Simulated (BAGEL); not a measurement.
# RI-MP2/6-31G(d) (density fitting with qzvpp-jkfit, spherical functions) run of C3H4FN (SMILES FC1=CCN1)

What is the energy change on altering one bond length of C3H4FN at RI-MP2/6-31G* (density fitting with qzvpp-jkfit, spherical functions)? 

The results are computed with BAGEL 1.2.2.

1 further run of the same task is left out (set aside as unsound or not needed). Runs told in other sessions of the task aren't counted.

**1. The system as given**

The species is C3H4FN (9 atoms), meant as a singlet with charge 0. SMILES: `FC1=CCN1`. Geometry: relaxed at PBE0-D4/def2-TZVP.

Bond lengths: F1–C2 1.313 Å, C2–C3 1.333 Å, C3–C4 1.512 Å, C2–N5 1.396 Å, C4–N5 1.502 Å, C3–H6 1.076 Å, C4–H7 1.092 Å, C4–H8 1.091 Å, N5–H9 1.016 Å. Some angles: F1–C2–C3 136.4°, F1–C2–N5 123.2°, C3–C2–N5 100.2°, C2–C3–C4 86.7°, C3–C4–N5 88.0°, C2–N5–C4 84.8°, C2–C3–H6 137.0°, C4–C3–H6 135.5°, C3–C4–H7 115.8°, C3–C4–H8 116.7°.

**2. The energy at RI-MP2/6-31G(d) (density fitting with qzvpp-jkfit, spherical functions)**

File mp2.json:

```json
{ "bagel": [

{
  "title": "molecule",
  "basis": "6-31gs.json",
  "df_basis": "qzvpp-jkfit",
  "angstrom": true,
  "geometry": [
    { "atom": "F", "xyz": [       1.074100,       1.340400,       1.583300 ] },
    { "atom": "C", "xyz": [       0.534800,       0.590000,       0.650300 ] },
    { "atom": "C", "xyz": [       0.975100,      -0.222700,      -0.310100 ] },
    { "atom": "C", "xyz": [      -0.478000,      -0.458100,      -0.654900 ] },
    { "atom": "N", "xyz": [      -0.837800,       0.551700,       0.397600 ] },
    { "atom": "H", "xyz": [       1.920400,      -0.469500,      -0.760200 ] },
    { "atom": "H", "xyz": [      -0.865700,      -1.453500,      -0.427700 ] },
    { "atom": "H", "xyz": [      -0.805100,      -0.135800,      -1.645100 ] },
    { "atom": "H", "xyz": [      -1.429100,       0.211100,       1.149900 ] }
  ]
},

{
  "title": "hf"
},

{
  "title": "mp2",
  "ncore": 5
}

]}
```

The basis set 6-31G* is read from a file made from the Basis Set Exchange's data (not shown).

Command:

```console
$ BAGEL_NUM_THREADS=1 BAGEL mp2.json > mp2.out
```

The log of the run:

```text
* using 1 threads per process

  ===============================================================
  ===============================================================

  *** Geometry ***

  { "atom" : "F", "xyz" : [      2.029755,      2.532989,      2.992003 ] },
  { "atom" : "C", "xyz" : [      1.010626,      1.114938,      1.228889 ] },
  { "atom" : "C", "xyz" : [      1.842672,     -0.420842,     -0.586004 ] },
  { "atom" : "C", "xyz" : [     -0.903289,     -0.865684,     -1.237582 ] },
  { "atom" : "N", "xyz" : [     -1.583213,      1.042562,      0.751355 ] },
  { "atom" : "H", "xyz" : [      3.629030,     -0.887226,     -1.436570 ] },
  { "atom" : "H", "xyz" : [     -1.635936,     -2.746717,     -0.808236 ] },
  { "atom" : "H", "xyz" : [     -1.521419,     -0.256625,     -3.108788 ] },
  { "atom" : "H", "xyz" : [     -2.700608,      0.398921,      2.172996 ] },

  Number of auxiliary basis functions:      451

  Since a DF basis is specified, we compute 2- and 3-index integrals:
    o Being stored without compression. Storage requirement is 0.022 GB

  Number of basis functions:       78
  Number of electrons      :       38

    * METHOD: MOLECULE                             0.16

  *** RHF ***

  === Nuclear Repulsion ===
   170.0031622901

      * DIIS with orbital gradients will be used.

  === RHF iteration (6-31gs.json) ===
      0       -269.56733882          0.01871437           0.03
      1       -269.69819520          0.00932885           0.03
      2       -269.73130024          0.00181364           0.03
      3       -269.73310796          0.00048964           0.03
      4       -269.73323402          0.00013611           0.03
      5       -269.73325198          0.00004313           0.03
      6       -269.73325417          0.00002763           0.03
      7       -269.73325484          0.00000680           0.03
      8       -269.73325491          0.00000283           0.03
      9       -269.73325492          0.00000126           0.03
     10       -269.73325492          0.00000047           0.03
     11       -269.73325492          0.00000016           0.03
     12       -269.73325492          0.00000005           0.03
     13       -269.73325492          0.00000002           0.03
     14       -269.73325492          0.00000001           0.03
    * SCF iteration converged.

    * Permanent dipole moment:
           (    0.235528,     0.728783,     0.134930) a.u.

    * METHOD: HF                                   0.57

  *** RHF ***

  === Nuclear Repulsion ===
   170.0031622901

      * DIIS with orbital gradients will be used.

  === RHF iteration (6-31gs.json) ===
      0       -269.73325492          0.00000000           0.03
    * SCF iteration converged.

    * Permanent dipole moment:
           (    0.235528,     0.728782,     0.134930) a.u.

  === DF-MP2 calculation ===

    * freezing 5 orbitals
    * 3-index integral transformation done
    * assembly done

      MP2 correlation energy:   -0.7052219168      0.03

      MP2 total energy:       -270.4384768382

    * METHOD: MP2                                  0.11

  ===============================================================
```

It took 0.96 s on 1 thread of Arm Neoverse V2, shared host.

**3. The distorted shape at the same level**

File input.json:

```json
{ "bagel" : [

{
  "title" : "molecule",
  "basis" : "6-31gs.json",
  "df_basis" : "qzvpp-jkfit",
  "angstrom" : "true",
  "geometry" : [
    { "atom" : "F", "xyz" : [   -0.060259,    1.636560,    2.123420 ] },
    { "atom" : "C", "xyz" : [   -0.599559,    0.886160,    1.190420 ] },
    { "atom" : "C", "xyz" : [   -0.159259,    0.073460,    0.230020 ] },
    { "atom" : "C", "xyz" : [   -1.612359,   -0.161940,   -0.114780 ] },
    { "atom" : "N", "xyz" : [   -1.972159,    0.847860,    0.937720 ] },
    { "atom" : "H", "xyz" : [    1.920400,   -0.469500,   -0.760200 ] },
    { "atom" : "H", "xyz" : [   -2.000059,   -1.157340,    0.112420 ] },
    { "atom" : "H", "xyz" : [   -1.939459,    0.160360,   -1.104980 ] },
    { "atom" : "H", "xyz" : [   -2.563459,    0.507260,    1.690020 ] }
  ]
},
{
  "title" : "hf"
},
{
  "title" : "mp2",
  "ncore" : 5
}

]}
```

The basis set 6-31G* is read from a file made from the Basis Set Exchange's data (not shown).

Command:

```console
$ BAGEL_NUM_THREADS=1 BAGEL input.json > input.out
```

The log of the run:

```text
* using 1 threads per process

  ===============================================================
  ===============================================================

  *** Geometry ***

  { "atom" : "F", "xyz" : [     -0.113873,      3.092650,      4.012682 ] },
  { "atom" : "C", "xyz" : [     -1.133002,      1.674600,      2.249568 ] },
  { "atom" : "C", "xyz" : [     -0.300956,      0.138819,      0.434675 ] },
  { "atom" : "C", "xyz" : [     -3.046917,     -0.306022,     -0.216903 ] },
  { "atom" : "N", "xyz" : [     -3.726840,      1.602223,      1.772034 ] },
  { "atom" : "H", "xyz" : [      3.629030,     -0.887226,     -1.436570 ] },
  { "atom" : "H", "xyz" : [     -3.779564,     -2.187056,      0.212443 ] },
  { "atom" : "H", "xyz" : [     -3.665046,      0.303036,     -2.088110 ] },
  { "atom" : "H", "xyz" : [     -4.844235,      0.958582,      3.193675 ] },

  Number of auxiliary basis functions:      451

  Since a DF basis is specified, we compute 2- and 3-index integrals:
    o Being stored without compression. Storage requirement is 0.022 GB

  Number of basis functions:       78
  Number of electrons      :       38

    * METHOD: MOLECULE                             0.16

  *** RHF ***

  === Nuclear Repulsion ===
   166.6037756824

      * DIIS with orbital gradients will be used.

  === RHF iteration (6-31gs.json) ===
      0       -269.28245243          0.01930903           0.03
      1       -269.43260060          0.01177892           0.03
      2       -269.49566227          0.00219357           0.03
      3       -269.49912253          0.00105641           0.03
      4       -269.49969516          0.00026289           0.03
      5       -269.49977469          0.00011048           0.03
      6       -269.49978618          0.00006319           0.03
      7       -269.49979180          0.00002500           0.03
      8       -269.49979367          0.00001512           0.03
      9       -269.49979443          0.00000903           0.03
     10       -269.49979470          0.00000417           0.03
     11       -269.49979474          0.00000259           0.03
     12       -269.49979475          0.00000097           0.03
     13       -269.49979475          0.00000067           0.03
     14       -269.49979475          0.00000021           0.03
     15       -269.49979475          0.00000011           0.03
     16       -269.49979475          0.00000006           0.03
     17       -269.49979475          0.00000004           0.03
     18       -269.49979475          0.00000002           0.03
     19       -269.49979475          0.00000001           0.03
     20       -269.49979475          0.00000001           0.03
    * SCF iteration converged.

    * Permanent dipole moment:
           (    0.705411,     0.577697,    -0.022016) a.u.

    * METHOD: HF                                   0.76

  *** RHF ***

  === Nuclear Repulsion ===
   166.6037756824

      * DIIS with orbital gradients will be used.

  === RHF iteration (6-31gs.json) ===
      0       -269.49979475          0.00000001           0.03
    * SCF iteration converged.

    * Permanent dipole moment:
           (    0.705411,     0.577697,    -0.022015) a.u.

  === DF-MP2 calculation ===

    * freezing 5 orbitals
    * 3-index integral transformation done
    * assembly done

      MP2 correlation energy:   -0.7455189703      0.03

      MP2 total energy:       -270.2453137219

    * METHOD: MP2                                  0.11

  ===============================================================
```

Wall time 1.2 s (1 thread of Arm Neoverse V2, shared host).

**4. Outcome**

At RI-MP2/6-31G* (density fitting with qzvpp-jkfit, spherical functions), 5 core orbitals frozen:

| quantity | value |
| --- | --- |
| first shape: total energy | -270.43848 Eh |
| first shape: correlation energy (5 core orbitals frozen) | -705.2 mEh |
| distorted shape: total energy | -270.24531 Eh |
| distorted shape: correlation energy (5 core orbitals frozen) | -745.5 mEh |
| energy change with the C3–H6 bond stretched from 1.076 to 2.367 Å | 5.256 eV |

One bond (distorted shape) is far stretched, which a spin-restricted single reference describes badly; perturbation theory on it can break down and give far too much correlation. With the C3–H6 bond stretched from 1.076 to 2.367 Å the energy rises by 5.26 eV (507 kJ/mol). The first shape isn't relaxed at this level, so the change isn't measured from a minimum. A restricted reference can't describe the breaking bond well at this length.
